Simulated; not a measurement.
**Abstraction of H: C3H8S + C3H5O2 → C3H7S + C3H6O2**

Gas-phase species: C3H8S (2-propanethiol) `CC(C)S`, singlet; C3H5O2 `[CH2]OC(C)=O`, doublet; C3H7S `CC(C)[S]`, doublet; C3H6O2 (methyl acetate) `COC(C)=O`, singlet. A radical takes H: the energy is the difference in strength between the S–H bond broken and the C–H bond made.

Shapes, held fixed at every level: PBE0-D4/def2-TZVP. Flexible molecules stand in one conformer, not always the lowest. Programs: an electronic-structure code. The zero-point and thermal change to 298 K, harmonic and unscaled (PBE0-D4/def2-TZVP), is +12.3 kJ/mol.

```json
{"level": "MP2/def2-SVP", "kind": "perturbation theory", "ΔH(298 K) (kJ/mol)": "-58.4", "less CCSD(T)/CBS estimate": "-10.9"}
{"level": "MP2/def2-TZVPP", "kind": "perturbation theory", "ΔH(298 K) (kJ/mol)": "-51.5", "less CCSD(T)/CBS estimate": "-4.0"}
{"level": "HF/def2-SVP", "kind": "Hartree–Fock", "ΔH(298 K) (kJ/mol)": "-63.5", "less CCSD(T)/CBS estimate": "-16.0"}
{"level": "PBE-D4/def2-TZVPP", "kind": "GGA", "ΔH(298 K) (kJ/mol)": "-36.4", "less CCSD(T)/CBS estimate": "+11.1"}
{"level": "r2SCAN-D4/def2-TZVPP", "kind": "meta-GGA", "ΔH(298 K) (kJ/mol)": "-34.9", "less CCSD(T)/CBS estimate": "+12.6"}
{"level": "r2SCAN0-D4/def2-TZVPP", "kind": "global hybrid", "ΔH(298 K) (kJ/mol)": "-39.6", "less CCSD(T)/CBS estimate": "+7.9"}
{"level": "B2PLYP/def2-TZVPP", "kind": "double hybrid", "ΔH(298 K) (kJ/mol)": "-48.6", "less CCSD(T)/CBS estimate": "-1.1"}
{"level": "CCSD(T)/CBS estimate", "kind": "coupled cluster or CI", "ΔH(298 K) (kJ/mol)": "-47.5", "less CCSD(T)/CBS estimate": "0.0"}
```

The highest level, CCSD(T)/CBS estimate, gives ΔH(298 K) = -47.5 kJ/mol; the levels span -63.5 to -34.9. The column of differences is taken from that level and isn't an error. No measured value is set beside it here. Open shells run unrestricted. The CBS estimate extrapolates MP2 from def2-TZVPP and def2-QZVPP and adds CCSD(T) − MP2 in the triple-zeta set, cores frozen.

Run times: 32 timed runs behind this (inputs of 10 to 12 atoms) needed 1.6 s to 18 min of wall time each (median 12 s), on 4 threads of AMD EPYC 7B13 or Arm Neoverse V1 (where recorded). For example: PBE-D4/def2-TZVPP single point (4 runs), 1.6 to 11 s each; r2SCAN0-D4/def2-TZVPP single point (4 runs), 2.8 to 23 s each; MP2/def2-QZVPP single point (4 runs), 14 to 68 s each; CCSD(T)/def2-TZVPP single point (4 runs), 59 s to 18 min each. Each time covers all that its run computed. Some hosts were shared, and the program was a development build.
